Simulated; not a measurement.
Elastic constant C12 (GPa) of 37 elemental metals, computed with LDA (PAW) and with PBEsol (PAW). The set holds measured phases with no doubt noted on the run or the magnetic state but for the caveats below. 6 more of the class have both values but aren't in it, for one of these reasons: built or high-temperature cells, doubts on the run or the magnetic state, unlike cells, values of zero, layered or molecular crystals. Solids without a value at one level (not run, failed, or a magnetic order lost), or held back for tests, aren't counted.

Every twentieth of the way through the set, in order of the shift (worked out from unrounded values):

```json
[
 {"solid": "bcc Rb", "LDA": "3.38", "PBEsol": "2.77", "shift (%)": "-18.3"},
 {"solid": "hcp Zn", "LDA": "58.4", "PBEsol": "48.2", "shift (%)": "-17.6"},
 {"solid": "bcc Cs", "LDA": "2.32", "PBEsol": "1.92", "shift (%)": "-17.1"},
 {"solid": "double-hcp La", "LDA": "18.9", "PBEsol": "15.7", "shift (%)": "-16.9"},
 {"solid": "fcc Ag", "LDA": "124", "PBEsol": "105", "shift (%)": "-14.9"},
 {"solid": "bcc Na", "LDA": "8.49", "PBEsol": "7.30", "shift (%)": "-14.0"},
 {"solid": "fcc Sr", "LDA": "12.2", "PBEsol": "10.7", "shift (%)": "-12.6"},
 {"solid": "fcc Cu", "LDA": "166", "PBEsol": "147", "shift (%)": "-11.5"},
 {"solid": "fcc Au", "LDA": "184", "PBEsol": "164", "shift (%)": "-10.6"},
 {"solid": "bcc Li", "LDA": "14.3", "PBEsol": "12.9", "shift (%)": "-10.2"},
 {"solid": "fcc Pd", "LDA": "205", "PBEsol": "184", "shift (%)": "-10.0"},
 {"solid": "hcp Ti", "LDA": "98.6", "PBEsol": "89.4", "shift (%)": "-9.4"},
 {"solid": "fcc Rh", "LDA": "225", "PBEsol": "208", "shift (%)": "-7.8"},
 {"solid": "fcc Pt", "LDA": "270", "PBEsol": "252", "shift (%)": "-6.6"},
 {"solid": "hcp Ru", "LDA": "217", "PBEsol": "203", "shift (%)": "-6.2"},
 {"solid": "hcp Co", "LDA": "206", "PBEsol": "194", "shift (%)": "-5.8"},
 {"solid": "hcp Tc", "LDA": "252", "PBEsol": "240", "shift (%)": "-4.6"},
 {"solid": "hcp Sc", "LDA": "40.6", "PBEsol": "38.9", "shift (%)": "-4.2"},
 {"solid": "hcp Re", "LDA": "295", "PBEsol": "285", "shift (%)": "-3.2"},
 {"solid": "hcp Y", "LDA": "24.9", "PBEsol": "24.6", "shift (%)": "-1.5"},
 {"solid": "white tin (β-Sn)", "LDA": "64.8", "PBEsol": "64.2", "shift (%)": "-0.9"}
]
```

The shift from LDA to PBEsol has a median of -10.0 %, and eight in ten lie between -17.2 % and -2.8 %; PBEsol is the larger in 0 of 37. Each level is at its own cell, so the shift holds the change of volume too.

The program's runs of these crystals have no spin polarisation, but for bcc Fe, hcp Co, fcc Ni.

Density-functional runs with spin start from parallel moments for bcc Fe, parallel moments for hcp Co, parallel moments for fcc Ni.

Spin–orbit coupling is left out, also for the solids with elements from indium on (fcc Pt, hcp Os, bcc Ba, white tin (β-Sn), double-hcp La, hcp Tl, fcc Ir, hcp Re, bcc Cs, hcp Hf and 3 more); its size isn't shown.

Each level is taken at its own relaxed cell. The program's density-functional and Hartree–Fock values are scalar-relativistic unless marked +SOC, with PAW data made under PBE.
